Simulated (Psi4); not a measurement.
# CH2F (SMILES [CH2]F): UHF/3-21G, part 2 of 2

Psi4 1.11. Earlier steps stand in the parts before.

## (3) The singlet cation at the same level

The input, ch2f.py:

```python
import psi4

psi4.set_memory(1600000000)
psi4.set_num_threads(1)
psi4.core.set_output_file('psi4.out', False)

m = psi4.geometry("""
1 1
C
F 1 1.330871
H 1 1.08182 2 115.06856
H 1 1.081953 3 124.60302 2 152.99713
units angstrom
symmetry c1
""")

psi4.set_options({
    'basis': '3-21G',
    'reference': 'rhf',
    'puream': True,
    'e_convergence': 1e-09,
    'd_convergence': 1e-08,
    'scf_type': 'pk',
})

result, w = psi4.gradient('hf', return_wfn=True)
psi4.oeprop(w, 'DIPOLE', 'MULLIKEN_CHARGES', 'LOWDIN_CHARGES')
print('gradient / Eh bohr^-1')
print(result.np.round(6))
print(f'energy = {w.energy():.10f} Eh')
```

Launch:

```console
$ python ch2f.py
```

psi4.out:

```text
gradient() will perform analytic gradient computation.

   => Loading Basis Set <=

    Name: 3-21G
    Role: ORBITAL
    Keyword: BASIS

         ---------------------------------------------------------
                                   SCF
                              RHF Reference
                        1 Threads,   1525 MiB Core
         ---------------------------------------------------------

  ==> Geometry <==

    Molecular point group: c1
    Full point group: C1

    Geometry (in Angstrom), charge = 1, multiplicity = 1:

       Center              X                  Y                   Z               Mass
    ------------   -----------------  -----------------  -----------------  -----------------
         C            0.012343551822    -0.002660961927    -0.737882200514    12.000000000000
         F            0.012343551822    -0.002660961927     0.592988799486    18.998403162730
         H            0.012343551822     0.977253145679    -1.196251979310     1.007825032230
         H           -0.392003099476    -0.895408015835    -1.196280256283     1.007825032230

  Running in c1 symmetry.

  Rotational constants: A =      8.80303  B =      1.04191  C =      0.93843 [cm^-1]
  Rotational constants: A = 263908.24602  B =  31235.54411  C =  28133.33229 [MHz]
  Nuclear repulsion =   32.286139159033532

  Charge       = 1
  Multiplicity = 1
  Electrons    = 16
  Nalpha       = 8
  Nbeta        = 8

  ==> Algorithm <==

  SCF Algorithm Type is PK.
  DIIS enabled.
  MOM disabled.
  Fractional occupation disabled.
  Guess Type is SAD.
  Energy threshold   = 1.00e-09
  Density threshold  = 1.00e-08
  Integral threshold = 1.00e-12

  ==> Primary Basis <==

  Basis Set: 3-21G
    Blend: 3-21G
    Number of shells: 14
    Number of basis functions: 22
    Number of Cartesian functions: 22
    Spherical Harmonics?: true
    Max angular momentum: 1

  ==> Integral Setup <==

  Using in-core PK algorithm.
   Calculation information:
      Number of atoms:                   4
      Number of AO shells:              14
      Number of primitives:             24
      Number of atomic orbitals:        22
      Number of basis functions:        22

      Integral cutoff                 1.00e-12
      Number of threads:                 1

  Performing in-core PK
  Using 64262 doubles for integral storage.
  We computed 5518 shell quartets total.
  Whereas there are 5565 unique shell quartets.

  ==> DiskJK: Disk-Based J/K Matrices <==

    J tasked:                  Yes
    K tasked:                  Yes
    wK tasked:                  No
    Memory [MiB]:             1144
    Schwarz Cutoff:          1E-12

  Minimum eigenvalue in the overlap matrix is 5.0563617666E-02.
  Reciprocal condition number of the overlap matrix is 1.5284810775E-02.
    Using symmetric orthogonalization.

  ==> Pre-Iterations <==

  SCF Guess: Superposition of Atomic Densities via on-the-fly atomic UHF (no occupation information).

   -------------------------
    Irrep   Nso     Nmo
   -------------------------
     A         22      22
   -------------------------
    Total      22      22
   -------------------------

  ==> Iterations <==

                        Total Energy        Delta E     RMS |[F,P]|

   @RHF iter SAD:  -137.00969545278119   -1.37010e+02   0.00000e+00
   @RHF iter   1:  -137.24400820043118   -2.34313e-01   1.53479e-02 ADIIS/DIIS
   @RHF iter   2:  -137.30432126740823   -6.03131e-02   7.38777e-03 ADIIS/DIIS
   @RHF iter   3:  -137.31344620808932   -9.12494e-03   2.52544e-03 ADIIS/DIIS
   @RHF iter   4:  -137.31442608330988   -9.79875e-04   4.31205e-04 ADIIS/DIIS
   @RHF iter   5:  -137.31454138320319   -1.15300e-04   1.65340e-04 ADIIS/DIIS
   @RHF iter   6:  -137.31456883623449   -2.74530e-05   4.60378e-05 DIIS
   @RHF iter   7:  -137.31457067437873   -1.83814e-06   3.93929e-06 DIIS
   @RHF iter   8:  -137.31457068325332   -8.87459e-09   7.68588e-07 DIIS
   @RHF iter   9:  -137.31457068350900   -2.55682e-10   1.18677e-07 DIIS
   @RHF iter  10:  -137.31457068352111   -1.21076e-11   4.26454e-08 DIIS
   @RHF iter  11:  -137.31457068352313   -2.01794e-12   1.02319e-08 DIIS
   @RHF iter  12:  -137.31457068352327   -1.42109e-13   1.25842e-09 DIIS
  Energy and wave function converged.

  ==> Post-Iterations <==

    Orbital Energies [Eh]
    ---------------------

    Doubly Occupied:

       1A    -26.572334     2A    -11.732232     3A     -1.986498
       4A     -1.287287     5A     -1.099769     6A     -1.048847
       7A     -0.998113     8A     -0.917533

    Virtual:

       9A     -0.291775    10A     -0.016668    11A      0.017369
      12A      0.053035    13A      0.561660    14A      0.588087
      15A      0.660363    16A      0.761762    17A      0.956530
      18A      1.222846    19A      1.931237    20A      2.044615
      21A      2.120628    22A      3.549945

    Final Occupation by Irrep:
              A
    DOCC [     8 ]
    NA   [     8 ]
    NB   [     8 ]

  @RHF Final Energy:  -137.31457068352327

   => Energetics <=

    Nuclear Repulsion Energy =             32.2861391590335316
    One-Electron Energy =                -247.9161942242753867
    Two-Electron Energy =                  78.3154843817185906
    Total Energy =                       -137.3145706835232716

Computation Completed

Properties will be evaluated at   0.000000,   0.000000,   0.000000 [a0]

Properties computed using the SCF density matrix

 Multipole Moments:

 ------------------------------------------------------------------------------------
     Multipole            Electronic (a.u.)      Nuclear  (a.u.)        Total (a.u.)
 ------------------------------------------------------------------------------------

 L = 1.  Multiply by 2.5417464519 to convert [e a0] to [Debye]
 Dipole X            :          0.2846367           -0.3675636           -0.0829269
 Dipole Y            :         -0.0613957            0.0792375            0.0178419
 Dipole Z            :          0.8587954           -2.8023245           -1.9435291
 Magnitude           :                                                    1.9453792

 ------------------------------------------------------------------------------------

	total time  =          1 seconds =       0.02 minutes

         ------------------------------------------------------------
                                   SCF GRAD
         ------------------------------------------------------------

  ==> Geometry <==

    Molecular point group: c1
    Full point group: C1

    Geometry (in Angstrom), charge = 1, multiplicity = 1:

       Center              X                  Y                   Z               Mass
    ------------   -----------------  -----------------  -----------------  -----------------
         C            0.012343551822    -0.002660961927    -0.737882200514    12.000000000000
         F            0.012343551822    -0.002660961927     0.592988799486    18.998403162730
         H            0.012343551822     0.977253145679    -1.196251979310     1.007825032230
         H           -0.392003099476    -0.895408015835    -1.196280256283     1.007825032230

  Nuclear repulsion =   32.286139159033532

  ==> Basis Set <==

  Basis Set: 3-21G
    Blend: 3-21G
    Number of shells: 14
    Number of basis functions: 22
    Number of Cartesian functions: 22
    Spherical Harmonics?: true
    Max angular momentum: 1

  ==> DirectJKGrad: Integral-Direct SCF Gradients <==

    Gradient:                    1
    J tasked:                  Yes
    K tasked:                  Yes
    wK tasked:                  No
    Integrals threads:           1
    Schwarz Cutoff:          1E-12

  -Total Gradient:
     Atom            X                  Y                   Z
    ------   -----------------  -----------------  -----------------
       1        0.056784534124    -0.012170617782    -0.072698833376
       2       -0.014941610430     0.003224315427     0.069171530478
       3       -0.020625816521     0.005805386969     0.001783201973
       4       -0.021217107173     0.003140915387     0.001744100926

	total time  =          0 seconds =       0.00 minutes

Properties will be evaluated at   0.000000,   0.000000,   0.000000 [a0]
OEProp: No title given, name of density matrix used for the following properties is 'SCF density'

 Multipole Moments:

 ------------------------------------------------------------------------------------
     Multipole            Electronic (a.u.)      Nuclear  (a.u.)        Total (a.u.)
 ------------------------------------------------------------------------------------

 L = 1.  Multiply by 2.5417464519 to convert [e a0] to [Debye]
 Dipole X            :          0.2846367           -0.3675636           -0.0829269
 Dipole Y            :         -0.0613957            0.0792375            0.0178419
 Dipole Z            :          0.8587954           -2.8023245           -1.9435291
 Magnitude           :                                                    1.9453792

 ------------------------------------------------------------------------------------
  Mulliken Charges: (a.u.)
   Center  Symbol    Alpha    Beta     Spin     Total
       1     C     2.80753  2.80753  0.00000  0.38495
       2     F     4.59744  4.59744  0.00000 -0.19489
       3     H     0.29752  0.29752  0.00000  0.40496
       4     H     0.29751  0.29751  0.00000  0.40498

   Total alpha =  8.00000, Total beta =  8.00000, Total charge =  1.00000

  Lowdin Charges: (a.u.)
   Center  Symbol    Alpha    Beta     Spin     Total
       1     C     2.71621  2.71621  0.00000  0.56758
       2     F     4.49132  4.49132  0.00000  0.01736
       3     H     0.39625  0.39625  0.00000  0.20751
       4     H     0.39622  0.39622  0.00000  0.20756

  Total alpha =  8.00000, Total beta =  8.00000, Total charge =  1.00000
```

Standard output:

```text
gradient / Eh bohr^-1
[[ 0.056785 -0.012171 -0.072699]
 [-0.014942  0.003224  0.069172]
 [-0.020626  0.005805  0.001783]
 [-0.021217  0.003141  0.001744]]
energy = -137.3145706835 Eh
```

It took 3.3 s on 1 thread of AMD EPYC 7R43 (Zen 3), shared host; peak memory 0.18 GiB.

## (4) What came out

This closing draws on all 2 parts.

Level: UHF/3-21G.

```
                                          quantity          value
                        doublet CH2F: total energy  -137.65109 Eh
                       doublet CH2F: dipole moment         1.85 D
  doublet CH2F: HOMO energy (highest over α and β)      -10.42 eV
   doublet CH2F: LUMO energy (lowest over α and β)        4.43 eV
                                doublet CH2F: ⟨S²⟩          0.760
            doublet CH2F: largest force on an atom     1.895 eV/Å
                      singlet cation: total energy  -137.31457 Eh
                       singlet cation: HOMO energy      -24.97 eV
                       singlet cation: LUMO energy       -7.94 eV
                     singlet cation: HOMO–LUMO gap       17.03 eV
          singlet cation: largest force on an atom     4.785 eV/Å
vertical ionisation energy (to the singlet cation)       9.157 eV
```

The vertical ionisation energy comes to 9.16 eV (211 kcal/mol). The largest force (doublet CH2F) is 1.90 eV/Å: the shape isn't a stationary point for this species at this level. Only the singlet of the ionised species was computed; a triplet could lie lower.
